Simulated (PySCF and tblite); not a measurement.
The numbers below are computed, except where a source is named.
C5H8, numbered as in [CH:1]#[C:2][CH2:3][CH2:4][CH3:5].

First level. Level: B3LYP-D3(BJ)/def2-TZVP (IEF-PCM, chloroform)//PBE0-D3(BJ)/def2-SVP, thermal terms from GFN2-xTB, symmetry numbers and mirror pairs counted. Conformers within 3 kcal/mol (GFN2-xTB free energy) were kept, 8 at most. GIAO shieldings: WP04/pcSseg-1 (IEF-PCM, chloroform). Shifts are against TMS (¹H), TMS (¹³C) at the same level. Run with PySCF (density fitting) and tblite.

It gives, at 298.15 K, with 2 conformers (largest weight 63 %): ¹H: 2.15 (H3, 2H), 1.89 (H1, 1H), 1.38 (H4, 2H), 1.02 (H5, 3H) ppm. ¹³C: 82.1 (C2), 67.9 (C1), 28.0 (C4), 24.0 (C3), 16.9 (C5) ppm.

Second level: PBE0-D3(BJ)/def2-SVP geometries, energies BP86-D3(BJ)/pcSseg-1, shieldings BP86/pcSseg-1, on up to 4 of the same conformers.

**Question.** How do the averaged shifts change?

**Answer.** 
| signal | first | second | change (ppm) |
| --- | --- | --- | --- |
| H1 | 1.89 | 1.65 | -0.23 |
| H3 | 2.15 | 2.22 | 0.07 |
| H4 | 1.38 | 1.42 | 0.04 |
| H5 | 1.02 | 1.07 | 0.05 |
| C1 | 67.9 | 71.2 | 3.3 |
| C2 | 82.1 | 85.5 | 3.4 |
| C3 | 24.0 | 23.9 | -0.1 |
| C4 | 28.0 | 26.6 | -1.4 |
| C5 | 16.9 | 15.3 | -1.6 |

The largest weight becomes 76 %.

Shifts are unscaled: against experiment ¹³C can be off by 15 ppm or more and ¹H by 0.8 ppm.

Cost: of two timed runs behind this (inputs of 13 atoms), the shorter took 25 s of wall time and the longer 72 s, on one thread of Arm Neoverse V1. The hosts were shared, so the times are rough.
